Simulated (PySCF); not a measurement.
CHCl3, charge -1, doublet, at the geometry of the source list (a state made from the parent by changing its charge; the spin is typed, not shown lowest) (in this run its highest filled SCF level lies above zero, so its values depend strongly on the basis, on diffuse functions most of all); PySCF with MP2/STO-3G.

Input for PySCF:
```python
from pyscf import gto, scf, mp

mol = gto.Mole()
mol.atom = '''
    Cl   -0.80000000    1.48110000   -0.43510000
    C     0.00290000    0.00110000    0.11580000
    Cl   -0.90250000   -1.42970000   -0.40560000
    Cl    1.66890000   -0.06370000   -0.48340000
    H     0.03060000    0.01120000    1.20840000
'''
mol.basis = 'sto-3g'
mol.charge = -1
mol.spin = 1
mol.verbose = 4
mol.build()

mf = scf.UHF(mol)
mf.kernel()

pt = mp.MP2(mf)
pt.kernel()
print('E(MP2) = %.10f' % pt.e_tot)
```

Write the output that PySCF gives for this input, abridged.


```
PySCF version 2.14.0

[INPUT] verbose = 4
[INPUT] num. atoms = 5
[INPUT] num. electrons = 59
[INPUT] charge = -1
[INPUT] spin (= nelec alpha-beta = 2S) = 1
[INPUT] symmetry False subgroup None
[INPUT] Mole.unit = angstrom
[INPUT] Symbol           X                Y                Z      unit          X                Y                Z       unit  Magmom
[INPUT]  1 Cl    -0.800000000000   1.481100000000  -0.435100000000 AA   -1.511780899652   2.798873363093  -0.822219836798 Bohr   0.0
[INPUT]  2 C      0.002900000000   0.001100000000   0.115800000000 AA    0.005480205761   0.002078698737   0.218830285225 Bohr   0.0
[INPUT]  3 Cl    -0.902500000000  -1.429700000000  -0.405600000000 AA   -1.705477827420  -2.701741440291  -0.766472916124 Bohr   0.0
[INPUT]  4 Cl     1.668900000000  -0.063700000000  -0.483400000000 AA    3.153763929287  -0.120375554135  -0.913493608615 Bohr   0.0
[INPUT]  5 H      0.030600000000   0.011200000000   1.208400000000 AA    0.057825619412   0.021164932595   2.283545048924 Bohr   0.0

nuclear repulsion = 263.271923455643
number of shells = 19
number of NR pGTOs = 99
number of NR cGTOs = 33
basis = sto-3g
ecp = {}

******** <class 'pyscf.scf.uhf.UHF'> ********
method = UHF
initial guess = minao
damping factor = 0
level_shift factor = 0
DIIS = <class 'pyscf.scf.diis.CDIIS'>
diis_start_cycle = 1
diis_space = 8
diis_damp = 0
SCF conv_tol = 1e-09
SCF conv_tol_grad = None
SCF max_cycles = 50
direct_scf = True
direct_scf_tol = 1e-13
number electrons alpha = 30  beta = 29
Set gradient conv threshold to 3.16228e-05
init E= -1401.16709214495

cycle= 1 E= -1401.42676524056  delta_E= -0.26  |g|= 0.223  |ddm|= 2.83
cycle= 2 E= -1401.47329586012  delta_E= -0.0465  |g|= 0.0774  |ddm|= 0.542
cycle= 3 E= -1401.4780252579  delta_E= -0.00473  |g|= 0.0207  |ddm|= 0.142
cycle= 4 E= -1401.47888631735  delta_E= -0.000861  |g|= 0.00653  |ddm|= 0.123
cycle= 5 E= -1401.47899611085  delta_E= -0.00011  |g|= 0.0016  |ddm|= 0.0551
cycle= 6 E= -1401.47900186425  delta_E= -5.75e-06  |g|= 0.000374  |ddm|= 0.0124
cycle= 7 E= -1401.47900212916  delta_E= -2.65e-07  |g|= 0.000122  |ddm|= 0.00153
cycle= 8 E= -1401.47900216029  delta_E= -3.11e-08  |g|= 1.28e-05  |ddm|= 0.00075
cycle= 9 E= -1401.4790021606  delta_E= -3.09e-10  |g|= 4.14e-06  |ddm|= 8.37e-05
Extra cycle  E= -1401.47900216065  delta_E= -4.93e-11  |g|= 3.32e-06  |ddm|= 2.4e-05
converged SCF energy = -1401.47900216065  <S^2> = 0.75539772  2S+1 = 2.0053905

******** <class 'pyscf.mp.ump2.UMP2'> ********
nocc = (np.int64(30), np.int64(29)), nmo = (33, 33)
E(UMP2) = -1401.53735226516  E_corr = -0.058350104511459
E(SCS-UMP2) = -1401.54206493754  E_corr = -0.0630627768921516
E_corr(same-spin) = -0.00802770983261455
E_corr(oppo-spin) = -0.0503223946788445
E(MP2) = -1401.5373522652
```
